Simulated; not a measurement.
**A rate constant, worked out**

An elementary step of CH4FNO, singlet (CH₃NO ([NH2][CH][O]) + HF → CH₃NO ([NH][CH][OH]) + HF; H–N, H–F broken or loosened, H–F, O–H formed or tightened). The start structure is the complex of the reactants, bound by 0.57 eV, and the electronic barrier above it is 0.654 eV by CCSD(T) at an estimated basis limit (MP2 extrapolated from triple and quadruple zeta, plus CCSD(T) − MP2 in triple zeta). Computed with an electronic-structure code (basis: def2-TZVPP and def2-QZVPP); correlated methods freeze the cores. Extrapolation: Hartree–Fock as exp(−7.88 √X), correlation as X^−2.97. Harmonic wavenumbers at PBE0-D4/def2-TZVP, in cm⁻¹:

Start: 153, 174, 303, 429, 614, 720, 905, 1030, 1059, 1109, 1347, 1421, 1620, 1778, 3037, 3228, 3545, 3730.

Saddle: 866i, 290, 500, 626, 681, 823, 1040, 1102, 1132, 1253, 1336, 1414, 1644, 1743, 1871, 2417, 3162, 3662.

Work out the transition-state-theory rate constant at 600 K from these numbers alone (harmonic vibrations; rotation, path degeneracy and anharmonicity left out), and the Wigner tunnelling factor. Use 1 cm⁻¹ = 1.2398 × 10⁻⁴ eV and k_B = 8.617 × 10⁻⁵ eV/K.

Zero-point energies, half the sums: start 26202/2 cm⁻¹ = 1.6243 eV; saddle, real modes only, 24696/2 cm⁻¹ = 1.5310 eV.
Barrier with zero-point energy: 0.654 + 1.5310 − 1.6243 = 0.5607 eV.
k_BT = 0.05170 eV, so the barrier is 10.84 k_BT.
Vibrational partition functions from the zero-point level, ln q = −Σ ln(1 − exp(−hν/k_BT)): start 4.290, saddle 2.074.
k = (k_BT/h) exp(ln q‡ − ln q) exp(−E0/k_BT), with log₁₀(k_BT/h in s⁻¹) = 13.10: log₁₀ k = 13.10 + (-2.216 − 10.84)/2.3026 = 7.43, so k ≈ 3 × 10^(7) s⁻¹.
Wigner factor: 1 + (hν‡/k_BT)²/24 = 1 + (2.08)²/24 = 1.18. A change of 1 kcal/mol (0.043 eV) in the barrier would change k by a factor of 2.3 at this temperature.

No T1 diagnostic of these runs exceeds 0.016.

Labels in which every atom is bracketed show which atoms are joined, not bond orders.

For scale, one of the runs: CCSD(T)/def2-TZVPP, 180 basis functions, launched by `dft run in.yaml --threads 2 --pin off --events-out ev --progress --plain --max-ram 4352MiB`. The run took 60 s on 2 CPU threads (shared host), with 1.9 GiB of host memory at its peak.
